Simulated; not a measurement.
System: antifluorite Na2Se. Method: PBE-D4 (plane waves, PAW).

Settings: plane-wave cutoff 520 eV, 8×8×8 k mesh, Fermi–Dirac smearing 0.01 eV, scalar-relativistic PAW data made under PBE.

On both sides of the equilibrium volume: at 25.573 Å³/atom the pressure is 0.53 GPa and the direct gap at Γ 2.140 eV; at 26.616 Å³/atom they are -0.48 GPa and 2.029 eV. The fitted bulk modulus is 25.1 GPa.

Work out the volume deformation potential of this gap and its pressure coefficient, in two ways.

a_V = dE_g/d ln V = (2.029 − 2.140)/ln(26.616/25.573) = -2.78 eV. Since dP = −B d ln V, dE_g/dP = −a_V/B = 111 meV/GPa. Straight from the pressures: (2.140 − 2.029)/(0.53 − (-0.48)) = 110 meV/GPa. At this level and over this range the gap at Γ widens under pressure.

Spin–orbit coupling is not included.

The program is an electronic-structure code.
